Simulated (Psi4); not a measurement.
**UHSE06/6-311+G(d,p) run of C2H3FO (SMILES CO[C]F)**

Aim: the vertical triplet–singlet gap of C2H3FO at UHSE06/6-311+G**, from 2 runs. 

The calculation is run with Psi4 1.11.

### Step 1. The molecule

C2H3FO has 7 atoms, charge 0, and is taken as a triplet. As SMILES, `CO[C]F`. Geometry: relaxed at GFN2-xTB. This is one conformer, not always the lowest.

Bond lengths: C1–O2 1.448 Å, O2–C3 1.308 Å, C3–F4 1.353 Å, C1–H5 1.091 Å, C1–H6 1.087 Å, C1–H7 1.092 Å. Angles: C1–O2–C3 119.3°, O2–C3–F4 121.9°, O2–C1–H5 110.2°, O2–C1–H6 105.6°, O2–C1–H7 110.1°, H5–C1–H6 110.8°, H5–C1–H7 109.9°, H6–C1–H7 110.1°.

### Step 2. Energy and forces at UHSE06/6-311+G(d,p)

The input, c2h3fo_ase.py:

```python
import numpy as np
from ase.calculators.psi4 import Psi4
from ase import Atoms

mol = Atoms(['C', 'O', 'C', 'F', 'H', 'H', 'H'], positions=[
    [0.341450, 0.713210, 0.251280],
    [-0.683500, 0.051270, -0.529040],
    [-0.503330, -1.189390, -0.901810],
    [-0.894920, -2.231840, -0.132730],
    [0.561860, 0.136950, 1.150870],
    [-0.069260, 1.686810, 0.506780],
    [1.247700, 0.832980, -0.345340],
])
calc = Psi4(atoms=mol, method='hse06', basis='6-311+G**', memory='1600MB', num_threads=1, charge=0, multiplicity=3, label='psi4-calc', reference='uks')
calc.psi4.set_options({'puream': True, 'e_convergence': 1e-09, 'd_convergence': 1e-08, 'scf_type': 'pk', 'dft_radial_points': 99, 'dft_spherical_points': 590, 'maxiter': 200})
mol.calc = calc

forces = mol.get_forces()
print(f'energy: {mol.get_potential_energy():.6f} eV')
print('forces / eV A^-1')
print(np.round(forces, 5))
```

Launch:

```
$ python c2h3fo_ase.py
```

psi4-calc.dat:

```text
[...]
  Running in c1 symmetry.
[...]
  Nuclear repulsion =  114.430360447109976
[...]
  Multiplicity = 3
[...]
  Nalpha       = 17
  Nbeta        = 15
[...]
    Number of basis functions: 106
[...]
   @UKS iter   1:  -252.55861072910696   -3.40594e-01   6.01969e-03 DIIS/ADIIS
[...]
   @UKS iter  13:  -252.74746573395194   -4.53326e-11   8.39613e-09 DIIS
[...]
   @S^2 Observed:                2.004914348E+00
[...]
    Orbital Energies [Eh]
    ---------------------
    Alpha Occupied:
       1A    -24.786961     2A    -19.264158     3A    -10.349312
       4A    -10.278410     5A     -1.265090     6A     -1.121791
       7A     -0.768725     8A     -0.643343     9A     -0.564547
      10A     -0.520284    11A     -0.515700    12A     -0.463126
      13A     -0.459001    14A     -0.401627    15A     -0.365665
      16A     -0.290869    17A     -0.193399
    Alpha Virtual:
      18A      0.002324    19A      0.021437    20A      0.033886
      21A      0.037243    22A      0.056615    23A      0.071914
      24A      0.075416    25A      0.116875    26A      0.124249
[...]
  @UKS Final Energy:  -252.74746573395194
   => Energetics <=
    Nuclear Repulsion Energy =            114.4303604471099760
    One-Electron Energy =                -573.4929258089327959
    Two-Electron Energy =                 230.1151911502800829
    DFT Exchange-Correlation Energy =     -23.8000915224092147
    Empirical Dispersion Energy =           0.0000000000000000
    VV10 Nonlocal Energy =                  0.0000000000000000
    Total Energy =                       -252.7474657339519410
[...]
 Multipole Moments:
 ------------------------------------------------------------------------------------
     Multipole            Electronic (a.u.)      Nuclear  (a.u.)        Total (a.u.)
 ------------------------------------------------------------------------------------
 L = 1.  Multiply by 2.5417464519 to convert [e a0] to [Debye]
 Dipole X            :         -2.7013892            3.3221734            0.6207842
 Dipole Y            :         -5.2083445            5.9444224            0.7360778
 Dipole Z            :         -1.5315812            1.8807032            0.3491220
 Magnitude           :                                                    1.0242411
[...]
  -Total Gradient:
     Atom            X                  Y                   Z
    ------   -----------------  -----------------  -----------------
       1       -0.001987026333     0.002863383913     0.001694319484
       2        0.003086427470    -0.000329644657     0.000790982448
       3       -0.000003556913     0.005417522084    -0.007373781261
       4       -0.002882116718    -0.008188781036     0.005565757606
       5        0.000885612025     0.000327406354    -0.000761381997
       6        0.000408791942    -0.000428798853    -0.000605567764
       7        0.000500633433     0.000325722036     0.000722216325
[...]
```

Standard output:

```text
energy: -6877.608857 eV
forces / eV A^-1
[[ 1.0218e-01 -1.4724e-01 -8.7130e-02]
 [-1.5871e-01  1.6950e-02 -4.0670e-02]
 [ 1.8000e-04 -2.7858e-01  3.7918e-01]
 [ 1.4820e-01  4.2108e-01 -2.8620e-01]
 [-4.5540e-02 -1.6840e-02  3.9150e-02]
 [-2.1020e-02  2.2050e-02  3.1140e-02]
 [-2.5740e-02 -1.6750e-02 -3.7140e-02]]
```

Run time: 52 s. Hardware: 1 thread of AMD EPYC 9R45 (Zen 5), shared host; peak memory 0.77 GiB.

### Step 3. The singlet: a single-point energy at HSE06/6-311+G(d,p)

The input, c2h3fo.inp:

```
memory 1600 MB

molecule geom {
  C      0.64524699     1.34777157     0.47485038
  O     -1.29162781     0.09688626    -0.99974071
  C     -0.95115585    -2.24762136    -1.70417392
  F     -1.69115370    -4.21756635    -0.25082335
  H      1.06176152     0.25879799     2.17482911
  H     -0.13088243     3.18760892     0.95767541
  H      2.35781129     1.57410407    -0.65259802
  units au
  symmetry c1
}

set puream true
set e_convergence 1e-09
set d_convergence 1e-08
set scf_type pk
set dft_radial_points 99
set dft_spherical_points 590

energy_value = energy("hse06/6-311+G**")
```

Launch:

```
$ psi4 -n 1 c2h3fo.inp c2h3fo.out
```

c2h3fo.out:

```text
[...]
  Running in c1 symmetry.
[...]
  Nuclear repulsion =  114.430360444075134
[...]
  Multiplicity = 1
[...]
  Nalpha       = 16
  Nbeta        = 16
[...]
    Number of basis functions: 106
[...]
   @RKS iter   1:  -252.60656747249109   -3.88550e-01   5.95690e-03 DIIS/ADIIS
[...]
   @RKS iter  12:  -252.77778771656983   -1.05160e-11   6.06614e-09 DIIS
[...]
    Orbital Energies [Eh]
    ---------------------
    Doubly Occupied:
       1A    -24.798449     2A    -19.265533     3A    -10.368786
       4A    -10.301463     5A     -1.272654     6A     -1.130540
       7A     -0.778838     8A     -0.644546     9A     -0.571670
      10A     -0.519775    11A     -0.512035    12A     -0.468998
      13A     -0.466857    14A     -0.406088    15A     -0.364210
      16A     -0.228610
[...]
  @RKS Final Energy:  -252.77778771656983
   => Energetics <=
    Nuclear Repulsion Energy =            114.4303604440751343
    One-Electron Energy =                -573.1116854421668450
    Two-Electron Energy =                 229.6606304030748049
    DFT Exchange-Correlation Energy =     -23.7570931215529022
    Empirical Dispersion Energy =           0.0000000000000000
    VV10 Nonlocal Energy =                  0.0000000000000000
    Total Energy =                       -252.7777877165698328
[...]
 Multipole Moments:
 ------------------------------------------------------------------------------------
     Multipole            Electronic (a.u.)      Nuclear  (a.u.)        Total (a.u.)
 ------------------------------------------------------------------------------------
 L = 1.  Multiply by 2.5417464519 to convert [e a0] to [Debye]
 Dipole X            :         -2.8247791            3.3221734            0.4973943
 Dipole Y            :         -4.9250605            5.9444224            1.0193618
 Dipole Z            :         -1.0177899            1.8807032            0.8629134
 Magnitude           :                                                    1.4251734
[...]
```

It took 27 s on 1 thread of AMD EPYC 9R45 (Zen 5), shared host; peak memory 0.76 GiB.

### Step 4. Results

Level: UHSE06/6-311+G**.

| quantity | value |
| --- | --- |
| triplet: total energy | -252.74747 Eh |
| triplet: dipole moment | 2.60 D |
| triplet: HOMO energy (highest over α and β) | -5.26 eV |
| triplet: LUMO energy (lowest over α and β) | -3.17 eV |
| triplet: ⟨S²⟩ | 2.005 |
| triplet: largest force on an atom | 0.530 eV/Å |
| singlet: total energy | -252.77779 Eh |
| singlet: dipole moment | 3.62 D |
| singlet: HOMO energy | -6.22 eV |
| singlet: LUMO energy | -2.56 eV |
| singlet: HOMO–LUMO gap | 3.66 eV |
| vertical energy of the singlet above the triplet | -0.825 eV |

**Reading.** At this shape the singlet lies 0.83 eV (79.6 kJ/mol) below the triplet. The largest force (triplet) is 0.53 eV/Å: the shape isn't a stationary point for this species at this level.
